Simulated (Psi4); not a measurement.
# One shape, several levels: doublet CPO

Aim: a comparison of 6 runs (U-r2SCAN/cc-pVTZ, U-revPBE/cc-pVTZ, UBLYP/cc-pVTZ, UPBE/cc-pVTZ, UPBE0/cc-pVTZ, USVWN5/cc-pVTZ) of doublet CPO. 

The results are computed with Psi4 1.11.

**1. The molecule**

CPO has 3 atoms, charge 0, and is taken as a doublet. SMILES of the parent species: `[O-]C#P`. The shape is that of a GFN2-xTB optimisation. That shape belongs to the parent species and isn't relaxed for this state.

Bond lengths: O1–C2 1.191 Å, C2–P3 1.580 Å. Angles: O1–C2–P3 179.9°.

**2. Energy and gradient at U-r2SCAN/cc-pVTZ (run 1)**

Input file calc.py:

```python
import psi4

psi4.set_memory(1600000000)
psi4.set_num_threads(1)
psi4.core.set_output_file('cop.out', False)

molecule = psi4.geometry("""
0 2
O      0.777240     0.927660     0.529290
C      0.076510     0.090600     0.052160
P     -0.853750    -1.018250    -0.581450
symmetry c1
""")

psi4.set_options({
    'basis': 'cc-pVTZ',
    'reference': 'uks',
    'puream': True,
    'e_convergence': 1e-09,
    'd_convergence': 1e-08,
    'scf_type': 'pk',
    'dft_radial_points': 99,
    'dft_spherical_points': 590,
    'maxiter': 200,
})

e, wfn = psi4.gradient('r2scan', molecule=molecule, return_wfn=True)
psi4.oeprop(wfn, 'MAYER_INDICES', 'QUADRUPOLE', 'WIBERG_LOWDIN_INDICES')
print('gradient / Eh bohr^-1')
print(e.np.round(6))
print(f'energy = {wfn.energy():.10f} Eh')
for k, v in sorted(psi4.core.scalar_variables().items()):
    print(f'{k:45s} {v:18.10f}')
```

Command:

```bash
python calc.py
```

cop.out:

```text
[...]
  Running in c1 symmetry.
[...]
  Nuclear repulsion =   74.376985910853563
[...]
  Multiplicity = 2
[...]
  Nalpha       = 15
  Nbeta        = 14
[...]
    Number of basis functions: 94
[...]
   @UKS iter   1:  -454.38055555444043   -1.56101e-01   7.17051e-03 ADIIS/DIIS
[...]
   @UKS iter  15:  -454.59852276865780   -7.95808e-13   1.74235e-09 DIIS
[...]
   @S^2 Observed:                7.604637366E-01
[...]
  @UKS Final Energy:  -454.59852276865780
   => Energetics <=
    Nuclear Repulsion Energy =             74.3769859108535627
    One-Electron Energy =                -773.5741596811535601
    Two-Electron Energy =                 281.6955299245537390
    DFT Exchange-Correlation Energy =     -37.0968789229115501
    Empirical Dispersion Energy =           0.0000000000000000
    VV10 Nonlocal Energy =                  0.0000000000000000
    Total Energy =                       -454.5985227686578014
[...]
  -Total Gradient:
     Atom            X                  Y                   Z
    ------   -----------------  -----------------  -----------------
       1        0.025032300697     0.024886241759    -0.000000000001
       2       -0.067840626771    -0.067280317920     0.000000000000
       3        0.042480200487     0.042069674126     0.000000000001
[...]
 Multipole Moments:
 ------------------------------------------------------------------------------------
     Multipole            Electronic (a.u.)      Nuclear  (a.u.)        Total (a.u.)
 ------------------------------------------------------------------------------------
 L = 1.  Multiply by 2.5417464519 to convert [e a0] to [Debye]
 Dipole X            :         -0.9660558            0.7076277           -0.2584281
 Dipole Y            :         -0.9565952            0.7003712           -0.2562240
 Dipole Z            :          0.0000000            0.0000000            0.0000000
 Magnitude           :                                                    0.3639173
 L = 2.  Multiply by 1.3450342976 to convert [e a0^2] to [Debye ang]
 Quadrupole XX       :        -93.0705138           75.5487088          -17.5218050
 Quadrupole XY       :        -75.9372119           74.7874322           -1.1497797
[...]
```

On the terminal:

```text
gradient / Eh bohr^-1
[[ 0.025032  0.024886 -0.      ]
 [-0.067841 -0.06728   0.      ]
 [ 0.04248   0.04207   0.      ]]
energy = -454.5985227687 Eh
CURRENT ENERGY                                   -454.5985227687
CURRENT REFERENCE ENERGY                         -454.5985227687
DD SOLVATION ENERGY                                 0.0000000000
DFT FUNCTIONAL TOTAL ENERGY                      -454.5985227687
DFT TOTAL ENERGY                                 -454.5985227687
DFT VV10 ENERGY                                     0.0000000000
DFT XC ENERGY                                     -37.0968789229
GRID ELECTRONS ALPHA                               14.9999999597
GRID ELECTRONS BETA                                13.9999999607
GRID ELECTRONS TOTAL                               28.9999999204
NUCLEAR REPULSION ENERGY                           74.3769859109
ONE-ELECTRON ENERGY                              -773.5741596812
PCM POLARIZATION ENERGY                             0.0000000000
PE ENERGY                                           0.0000000000
SCF ITERATION ENERGY                             -454.5985227687
SCF ITERATIONS                                     15.0000000000
SCF TOTAL ENERGY                                 -454.5985227687
TWO-ELECTRON ENERGY                               281.6955299246
XC GRID RADIAL POINTS                              99.0000000000
XC GRID SPHERICAL POINTS                          590.0000000000
XC GRID TOTAL POINTS                           165684.0000000000
```

It took 31 s on 1 thread of Intel Xeon 6975P-C (Granite Rapids), shared host; peak memory 1.1 GiB.

**3. Energy and forces at U-revPBE/cc-pVTZ (run 2)**

Input file cop.json:

```json
{
 "schema_name": "qcschema_input",
 "schema_version": 1,
 "molecule": {
  "schema_name": "qcschema_molecule",
  "schema_version": 2,
  "symbols": ["O", "C", "P"],
  "geometry": [1.46877073, 1.75302334, 1.00021314, 0.14458295, 0.17120919, 0.09856811, -1.61335368, -1.92421363, -1.09878126],
  "molecular_charge": 0,
  "molecular_multiplicity": 2,
  "fix_symmetry": "c1"
 },
 "driver": "gradient",
 "model": {
  "method": "revpbe",
  "basis": "cc-pVTZ"
 },
 "keywords": {
  "reference": "uks",
  "puream": true,
  "e_convergence": 1e-09,
  "d_convergence": 1e-08,
  "scf_type": "pk",
  "dft_radial_points": 99,
  "dft_spherical_points": 590,
  "maxiter": 200
 }
}
```

Command:

```bash
psi4 --qcschema cop.json -n 1 --memory 1600MB
```

stdout:

```text
[...]
  Running in c1 symmetry.
[...]
  Nuclear repulsion =   74.376985864542007
[...]
  Multiplicity = 2
[...]
  Nalpha       = 15
  Nbeta        = 14
[...]
    Number of basis functions: 94
[...]
   @UKS iter   1:  -454.32899261172895   -6.92907e-02   7.80281e-03 ADIIS/DIIS
[...]
   @UKS iter  14:  -454.58946788126070   -2.89901e-12   3.35900e-09 DIIS
[...]
   @S^2 Observed:                7.551982686E-01
[...]
    Orbital Energies [Eh]
    ---------------------
    Alpha Occupied:
       1A    -76.371956     2A    -18.846562     3A    -10.013592
       4A     -6.342340     5A     -4.559583     6A     -4.552471
       7A     -4.548412     8A     -1.029350     9A     -0.674491
      10A     -0.474737    11A     -0.420687    12A     -0.403412
      13A     -0.359902    14A     -0.258438    15A     -0.229470
    Alpha Virtual:
      16A     -0.069077    17A     -0.049605    18A      0.034383
      19A      0.075124    20A      0.217289    21A      0.219131
      22A      0.222795    23A      0.231214    24A      0.239980
      25A      0.288527    26A      0.301228    27A      0.318119
[...]
  @UKS Final Energy:  -454.58946788126070
   => Energetics <=
    Nuclear Repulsion Energy =             74.3769858645420072
    One-Electron Energy =                -773.5873171042205740
    Two-Electron Energy =                 281.6923701188968607
    DFT Exchange-Correlation Energy =     -37.0715067604790249
    Empirical Dispersion Energy =           0.0000000000000000
    VV10 Nonlocal Energy =                  0.0000000000000000
    Total Energy =                       -454.5894678812607026
[...]
 Multipole Moments:
 ------------------------------------------------------------------------------------
     Multipole            Electronic (a.u.)      Nuclear  (a.u.)        Total (a.u.)
 ------------------------------------------------------------------------------------
 L = 1.  Multiply by 2.5417464519 to convert [e a0] to [Debye]
 Dipole X            :         -0.9405729            0.7076278           -0.2329451
 Dipole Y            :         -0.9313293            0.7003711           -0.2309582
 Dipole Z            :          0.0000000           -0.0000000            0.0000000
 Magnitude           :                                                    0.3280321
[...]
  -Total Gradient:
     Atom            X                  Y                   Z
    ------   -----------------  -----------------  -----------------
       1        0.007799034379     0.007799813554     0.000000000000
       2       -0.058849351298    -0.058343713255    -0.000000000000
       3        0.051047841876     0.050541434324     0.000000000000
[...]
```

The result, in JSON:

```text
{
 "driver": "gradient",
 "model": {
  "method": "revpbe",
  "basis": "cc-pVTZ"
 },
 "success": true,
 "return_result": [0.007799034379043612, 0.007799813553596324, 2.72384885983858e-13, -0.05884935129779065, -0.05834371325512047, -4.5143974687408305e-13, 0.05104784187630751, 0.050541434324292644, 4.867847690746888e-13],
 "properties": {
  "calcinfo_nbasis": 94,
  "calcinfo_nmo": 94,
  "calcinfo_nalpha": 15,
  "calcinfo_nbeta": 14,
  "calcinfo_natom": 3,
  "nuclear_repulsion_energy": 74.37698586454201,
  "return_energy": -454.5894678812607,
  "return_gradient": [0.007799034379043612, 0.007799813553596324, 2.72384885983858e-13, -0.05884935129779065, -0.05834371325512047, -4.5143974687408305e-13, 0.05104784187630751, 0.050541434324292644, 4.867847690746888e-13],
  "scf_one_electron_energy": -773.5873171042206,
  "scf_two_electron_energy": 281.69237011889686,
  "scf_xc_energy": -37.071506760479025,
  "scf_dipole_moment": [-0.2329450617825396, -0.23095815896842609, 3.461625292809351e-12],
  "scf_total_energy": -454.5894678812607,
  "scf_total_gradient": [0.007799034379043612, 0.007799813553596324, 2.72384885983858e-13, -0.05884935129779065, -0.05834371325512047, -4.5143974687408305e-13, 0.05104784187630751, 0.050541434324292644, 4.867847690746888e-13],
  "scf_iterations": 14
 }
}
```

Wall time 20 s (1 thread of Intel Xeon 6975P-C (Granite Rapids), shared host); peak memory 0.97 GiB.

Runs 3 to 4 aren't shown in full; the table further down has their settings and results.

**4. The energy at UPBE0/cc-pVTZ (run 5)**

Input file job.py:

```python
import psi4

psi4.set_memory('1600 MB')
psi4.set_num_threads(1)
psi4.core.set_output_file('cop.out', False)

molecule = psi4.geometry("""
0 2
O      0.777240     0.927660     0.529290
C      0.076510     0.090600     0.052160
P     -0.853750    -1.018250    -0.581450
symmetry c1
""")

options = {'reference': 'uks', 'puream': True, 'e_convergence': 1e-09, 'd_convergence': 1e-08, 'scf_type': 'pk', 'dft_radial_points': 99, 'dft_spherical_points': 590, 'maxiter': 200}
psi4.set_options(options)

energy_value, wavefunction = psi4.energy('pbe0/cc-pVTZ', molecule=molecule, return_wfn=True)
psi4.oeprop(wavefunction, 'QUADRUPOLE', 'WIBERG_LOWDIN_INDICES', 'MAYER_INDICES', title='PBE0')
print(f'total energy {energy_value:.8f} hartree = {energy_value * 27.211386:.5f} eV')
```

Command:

```bash
python job.py
```

cop.out:

```text
[...]
  Running in c1 symmetry.
[...]
  Nuclear repulsion =   74.376985910853563
[...]
  Multiplicity = 2
[...]
  Nalpha       = 15
  Nbeta        = 14
[...]
    Number of basis functions: 94
[...]
   @UKS iter   1:  -454.26912674165288   -2.98324e-01   6.08326e-03 ADIIS/DIIS
[...]
   @UKS iter  16:  -454.42167631512632   -2.21689e-12   7.10293e-09 DIIS
[...]
   @S^2 Observed:                7.602696317E-01
[...]
    Orbital Energies [Eh]
    ---------------------
    Alpha Occupied:
       1A    -77.265115     2A    -19.295846     3A    -10.355804
       4A     -6.645811     5A     -4.787456     6A     -4.779687
       7A     -4.776000     8A     -1.151103     9A     -0.766343
      10A     -0.554969    11A     -0.490725    12A     -0.472939
      13A     -0.417130    14A     -0.304930    15A     -0.273711
    Alpha Virtual:
      16A     -0.038184    17A     -0.019674    18A      0.065144
      19A      0.104056    20A      0.252186    21A      0.252978
      22A      0.256858    23A      0.265292    24A      0.269729
      25A      0.327362    26A      0.338646    27A      0.359251
[...]
  @UKS Final Energy:  -454.42167631512632
   => Energetics <=
    Nuclear Repulsion Energy =             74.3769859108535627
    One-Electron Energy =                -773.5428502378113080
    Two-Electron Energy =                 272.6673386271222626
    DFT Exchange-Correlation Energy =     -27.9231506152908828
    Empirical Dispersion Energy =           0.0000000000000000
    VV10 Nonlocal Energy =                  0.0000000000000000
    Total Energy =                       -454.4216763151263194
[...]
 Multipole Moments:
 ------------------------------------------------------------------------------------
     Multipole            Electronic (a.u.)      Nuclear  (a.u.)        Total (a.u.)
 ------------------------------------------------------------------------------------
 L = 1.  Multiply by 2.5417464519 to convert [e a0] to [Debye]
 Dipole X            :         -0.9966953            0.7076277           -0.2890676
 Dipole Y            :         -0.9869353            0.7003712           -0.2865640
 Dipole Z            :          0.0000000            0.0000000            0.0000000
 Magnitude           :                                                    0.4070369
 L = 2.  Multiply by 1.3450342976 to convert [e a0^2] to [Debye ang]
 Quadrupole XX       :        -93.0852418           75.5487088          -17.5365330
 Quadrupole XY       :        -75.9333628           74.7874322           -1.1459306
[...]
```

Standard output:

```text
total energy -454.42167632 hartree = -12365.44364 eV
```

Wall time 14 s (1 thread of Intel Xeon 6975P-C (Granite Rapids), shared host); peak memory 0.97 GiB.

**5. Energy and forces at USVWN5/cc-pVTZ (run 6)**

Input file calc.dat:

```
memory 1.6 GB

molecule molecule1 {
  0 2
  O      0.777240     0.927660     0.529290
  C      0.076510     0.090600     0.052160
  P     -0.853750    -1.018250    -0.581450
  symmetry c1
  no_reorient
  no_com
}

set {
  basis cc-pVTZ
  reference uks
  puream true
  e_convergence 1e-09
  d_convergence 1e-08
  scf_type pk
  dft_radial_points 99
  dft_spherical_points 590
  maxiter 200
}

e, wfn = gradient('scf', dft_functional={"name": "SVWN5", "x_functionals": {"LDA_X": {}}, "c_functionals": {"LDA_C_VWN": {}}}, return_wfn=True)
oeprop(wfn, 'MULLIKEN_CHARGES', 'QUADRUPOLE', 'MAYER_INDICES', title='SCF')
```

Command:

```bash
psi4 calc.dat calc.out -n 1
```

calc.out:

```text
[...]
  Running in c1 symmetry.
[...]
  Nuclear repulsion =   74.376985910853563
[...]
  Multiplicity = 2
[...]
  Nalpha       = 15
  Nbeta        = 14
[...]
    Number of basis functions: 94
[...]
   @UKS iter   1:  -452.27807087192139   -3.83175e-02   8.03393e-03 ADIIS/DIIS
[...]
   @UKS iter  20:  -452.55289462801903   -2.55795e-12   2.50973e-09 DIIS
[...]
   @S^2 Observed:                7.520704935E-01
[...]
  @UKS Final Energy:  -452.55289462801903
   => Energetics <=
    Nuclear Repulsion Energy =             74.3769859108535627
    One-Electron Energy =                -773.3858311387782578
    Two-Electron Energy =                 281.4181757786914773
    DFT Exchange-Correlation Energy =     -34.9622251787858644
    Empirical Dispersion Energy =           0.0000000000000000
    VV10 Nonlocal Energy =                  0.0000000000000000
    Total Energy =                       -452.5528946280190326
[...]
  -Total Gradient:
     Atom            X                  Y                   Z
    ------   -----------------  -----------------  -----------------
       1        0.018481703458     0.022141119605     0.012579161963
       2       -0.051074470790    -0.061039031462    -0.034774593297
       3        0.032592873631     0.038898018100     0.022195505382
[...]
 Multipole Moments:
 ------------------------------------------------------------------------------------
     Multipole            Electronic (a.u.)      Nuclear  (a.u.)        Total (a.u.)
 ------------------------------------------------------------------------------------
 L = 1.  Multiply by 2.5417464519 to convert [e a0] to [Debye]
 Dipole X            :         11.3491045          -11.5826416           -0.2335371
 Dipole Y            :         13.5328376          -13.8117626           -0.2789250
 Dipole Z            :          7.7295848           -7.8886050           -0.1590202
 Magnitude           :                                                    0.3970216
 L = 2.  Multiply by 1.3450342976 to convert [e a0^2] to [Debye ang]
 Quadrupole XX       :        -74.1290228           56.4273765          -17.7016463
 Quadrupole XY       :        -67.9062497           67.3133956           -0.5928541
[...]
  Mulliken Charges: (a.u.)
   Center  Symbol    Alpha    Beta     Spin     Total
       1     O     4.14991  3.91768  0.23223 -0.06759
       2     C     3.00077  2.93443  0.06635  0.06480
       3     P     7.84932  7.14789  0.70143  0.00279
   Total alpha = 15.00000, Total beta = 14.00000, Total charge = -0.00000
  Mayer Bond Indices:
  Total Bond Index:
  Irrep: 1 Size: 3 x 3
[...]
```

Run time: 18 s. Hardware: 1 thread of Intel Xeon 6975P-C (Granite Rapids), shared host; peak memory 0.66 GiB.

**6. The series**

```tsv
run	level	task	energy (Eh)	dipole moment (D)	HOMO energy (eV)	LUMO energy (eV)	wall time
1	U-r2SCAN/cc-pVTZ	gradient	-454.598523	0.92	-6.32	-5.54	31 s
2	U-revPBE/cc-pVTZ	gradient	-454.589468	0.83	-6.01	-5.68	20 s
3	UBLYP/cc-pVTZ	energy	-454.672809	0.96	-5.90	-5.69	11 s
4	UPBE/cc-pVTZ	gradient	-454.404335	0.88	-6.06	-5.79	19 s
5	UPBE0/cc-pVTZ	energy	-454.421676	1.03	-7.18	-4.76	14 s
6	USVWN5/cc-pVTZ	gradient	-452.552895	1.01	-6.21	-6.20	18 s
```

**7. Results**

| quantity | value |
| --- | --- |
| run 6: total energy | -452.55289 Eh |
| run 6: dipole moment | 1.01 D |
| run 6: HOMO energy (highest over α and β) | -6.21 eV |
| run 6: LUMO energy (lowest over α and β) | -6.20 eV |
| run 6: ⟨S²⟩ | 0.752 |
| run 6: largest force on an atom | 4.466 eV/Å |

**Reading.** The dipole moment (its size) runs from 0.83 D (U-revPBE/cc-pVTZ) to 1.03 D (UPBE0/cc-pVTZ). Totals of different functionals can't be ranked against each other. All runs together took 1.9 min, the longest 31 s.
